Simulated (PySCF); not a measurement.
Gas-phase reaction: NF3 + 2 SiH2F ⇌ SiF3NH2 + SiH2F2

Method: PySCF energies plus ideal-gas RRHO corrections (1 bar). † marks an energy on the PBE0/def2-TZVP geometry and frequencies. MP2 and CCSD(T) freeze the core. Open shells (unrestricted): SiH2F (multiplicity 2); the rest are closed-shell singlets. SiH2F, SiF3NH2: computed as isolated molecules; such fragments, hydroxides, amides, oligomers or adducts are transient or little studied in the gas. MP2 isn't extrapolated to the basis-set limit. CCSD(T) isn't extrapolated to the basis-set limit.

```csv
level,"ΔH°(298 K), kJ"
BLYP/def2-TZVP†,-1433
CCSD(T)/def2-TZVPP†,-1567
M06-2X/def2-TZVP†,-1579
MP2/def2-SVP†,-1535
PBE/def2-TZVP†,[?]
PBE0/def2-QZVP†,-1503
PBE0/def2-SVP†,[?]
r2SCAN/def2-TZVP†,[?]
LDA/def2-TZVP†,[?]
ωB97M-V/def2-TZVP†,-1554
```

Question: Complete the blanks.

Answer: 
- PBE/def2-TZVP†, ΔH°(298 K), kJ: -1418
- PBE0/def2-SVP†, ΔH°(298 K), kJ: -1427
- r2SCAN/def2-TZVP†, ΔH°(298 K), kJ: -1499
- LDA/def2-TZVP†, ΔH°(298 K), kJ: -1495
